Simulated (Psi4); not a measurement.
# UPBE/aug-cc-pVDZ run of C3H3F (SMILES C=C[C]F)

What is the energy change on altering one bond length of C3H3F at UPBE/aug-cc-pVDZ? 

The results are computed with Psi4 1.11.

3 further runs of the same task are left out: 3 set aside as unsound or not needed.

## 1. Starting point

C3H3F: 7 atoms, total charge 0, spin state triplet. SMILES: `C=C[C]F`. Geometry: relaxed at GFN2-xTB.

Bond lengths: C1–C2 1.381 Å, C2–C3 1.354 Å, C3–F4 1.321 Å, C1–H5 1.074 Å, C1–H6 1.074 Å, C2–H7 1.081 Å. Angles: C1–C2–C3 125.0°, C2–C3–F4 129.5°, C1–C2–H7 119.1°, C3–C2–H7 115.9°, C2–C1–H5 121.2°, C2–C1–H6 120.2°, H5–C1–H6 118.6°.

## 2. A single-point energy at UPBE/aug-cc-pVDZ

c3h3f.in reads:

```
memory 1.6 GB

molecule geom {
  0 3
  C     -0.055490     0.877360    -0.361910
  C      0.214470    -0.103660     0.571450
  C      0.010420    -1.429420     0.386220
  F     -0.467430    -2.066430    -0.667960
  H     -0.459790     0.631190    -1.326290
  H      0.137690     1.908930    -0.133130
  H      0.620120     0.182030     1.531620
  units angstrom
  symmetry c1
  no_reorient
  no_com
}

set {
  basis                aug-cc-pVDZ
  reference            uks
  puream               true
  e_convergence        1e-09
  d_convergence        1e-08
  scf_type             pk
  dft_radial_points    99
  dft_spherical_points 590
  maxiter              200
}

energy("pbe")
```

Started as:

```console
$ psi4 -i c3h3f.in -o c3h3f.out -n 1
```

c3h3f.out:

```text
[...]
  Running in c1 symmetry.
[...]
  Nuclear repulsion =  100.667766090125895
[...]
  Multiplicity = 3
[...]
  Nalpha       = 16
  Nbeta        = 14
[...]
    Number of basis functions: 119
[...]
   @UKS iter   1:  -215.02053674809764    4.47877e-02   8.29157e-03 ADIIS/DIIS
[...]
   @UKS iter  15:  -215.59166629377478   -1.59162e-12   2.72818e-09 DIIS
[...]
   @S^2 Observed:                2.018305241E+00
[...]
    Orbital Energies [Eh]
    ---------------------
    Alpha Occupied:
       1A    -24.345622     2A    -10.010076     3A     -9.923195
       4A     -9.912651     5A     -1.178681     6A     -0.749483
       7A     -0.630626     8A     -0.554393     9A     -0.475904
      10A     -0.447084    11A     -0.438998    12A     -0.403654
      13A     -0.350355    14A     -0.296399    15A     -0.235598
      16A     -0.174520
    Alpha Virtual:
      17A     -0.019955    18A     -0.006197    19A      0.004384
      20A      0.013357    21A      0.040168    22A      0.041362
      23A      0.043451    24A      0.073710    25A      0.074217
[...]
  @UKS Final Energy:  -215.59166629377478
   => Energetics <=
    Nuclear Repulsion Energy =            100.6677660901258946
    One-Electron Energy =                -493.2111770647538833
    Two-Electron Energy =                 204.4597140991829463
    DFT Exchange-Correlation Energy =     -27.5079694183297363
    Empirical Dispersion Energy =           0.0000000000000000
    VV10 Nonlocal Energy =                  0.0000000000000000
    Total Energy =                       -215.5916662937747788
[...]
 Multipole Moments:
 ------------------------------------------------------------------------------------
     Multipole            Electronic (a.u.)      Nuclear  (a.u.)        Total (a.u.)
 ------------------------------------------------------------------------------------
 L = 1.  Multiply by 2.5417464519 to convert [e a0] to [Debye]
 Dipole X            :          5.5453230           -5.4659383            0.0793847
 Dipole Y            :         37.7946439          -37.4355501            0.3590938
 Dipole Z            :          4.5801750           -4.4689755            0.1111995
 Magnitude           :                                                    0.3842077
[...]
```

It took 69 s on 1 thread of Intel Xeon Platinum 8259CL at 2.50GHz (Skylake/Cascade Lake), shared host; peak memory 0.73 GiB.

## 3. The distorted shape

job.inp reads:

```
memory 1600 MB

molecule m {
  0 3
  C     -0.084472     0.722597    -0.396233
  C      0.185488    -0.258423     0.537127
  C     -0.018562    -1.584183     0.351897
  F     -0.496412    -2.221193    -0.702283
  H     -0.488772     0.476427    -1.360613
  H      0.137690     1.908930    -0.133130
  H      0.591138     0.027267     1.497297
  symmetry c1
}

set basis aug-cc-pVDZ
set reference uks
set puream true
set e_convergence 1e-09
set d_convergence 1e-08
set scf_type pk
set dft_radial_points 99
set dft_spherical_points 590
set maxiter 200

e_tot, wfn = energy('pbe', return_wfn=True)
oeprop(wfn, 'LOWDIN_CHARGES', 'DIPOLE', 'WIBERG_LOWDIN_INDICES')
```

Started as:

```console
$ psi4 job.inp job.out -n 1
```

job.out:

```text
[...]
  Running in c1 symmetry.
[...]
  Nuclear repulsion =  100.081595505268211
[...]
  Multiplicity = 3
[...]
  Nalpha       = 16
  Nbeta        = 14
[...]
    Number of basis functions: 119
[...]
   @UKS iter   1:  -215.02181095296086    1.79036e-02   8.21332e-03 DIIS/ADIIS
[...]
   @UKS iter  15:  -215.58253589026171   -6.33804e-12   7.07267e-09 DIIS
[...]
   @S^2 Observed:                2.018590095E+00
[...]
    Orbital Energies [Eh]
    ---------------------
    Alpha Occupied:
       1A    -24.346353     2A    -10.011092     3A     -9.927363
       4A     -9.924483     5A     -1.179446     6A     -0.749444
       7A     -0.624989     8A     -0.552571     9A     -0.475864
      10A     -0.447807    11A     -0.438255    12A     -0.393324
      13A     -0.342274    14A     -0.297142    15A     -0.236403
      16A     -0.174876
    Alpha Virtual:
      17A     -0.024296    18A     -0.006540    19A      0.004110
      20A      0.010332    21A      0.038258    22A      0.041179
      23A      0.041800    24A      0.071041    25A      0.073503
[...]
  @UKS Final Energy:  -215.58253589026171
   => Energetics <=
    Nuclear Repulsion Energy =            100.0815955052682114
    One-Electron Energy =                -492.0688460922816603
    Two-Electron Energy =                 203.8607416951058440
    DFT Exchange-Correlation Energy =     -27.4560269983540763
    Empirical Dispersion Energy =           0.0000000000000000
    VV10 Nonlocal Energy =                  0.0000000000000000
    Total Energy =                       -215.5825358902617097
[...]
 Multipole Moments:
 ------------------------------------------------------------------------------------
     Multipole            Electronic (a.u.)      Nuclear  (a.u.)        Total (a.u.)
 ------------------------------------------------------------------------------------
 L = 1.  Multiply by 2.5417464519 to convert [e a0] to [Debye]
 Dipole X            :         -0.8807294            0.9574723            0.0767429
 Dipole Y            :         -5.7360189            6.0711095            0.3350906
 Dipole Z            :         -0.7944960            0.9050202            0.1105242
 Magnitude           :                                                    0.3610967
[...]
```

It took 75 s on 1 thread of Intel Xeon Platinum 8259CL at 2.50GHz (Skylake/Cascade Lake), shared host; peak memory 0.73 GiB.

## 4. What came out

Level: UPBE/aug-cc-pVDZ.

| quantity | value |
| --- | --- |
| first shape: total energy | -215.59167 Eh |
| first shape: dipole moment | 0.98 D |
| first shape: HOMO energy (highest over α and β) | -4.75 eV |
| first shape: LUMO energy (lowest over α and β) | -3.63 eV |
| first shape: ⟨S²⟩ | 2.018 |
| distorted shape: total energy | -215.58254 Eh |
| distorted shape: dipole moment | 0.92 D |
| distorted shape: HOMO energy (highest over α and β) | -4.76 eV |
| distorted shape: LUMO energy (lowest over α and β) | -3.67 eV |
| distorted shape: ⟨S²⟩ | 2.019 |
| energy change with the C1–H6 bond stretched from 1.074 to 1.235 Å | 0.248 eV |

With the C1–H6 bond stretched from 1.074 to 1.235 Å the energy rises by 0.25 eV (5.7 kcal/mol). The first shape isn't relaxed at this level, so the change isn't measured from a minimum.
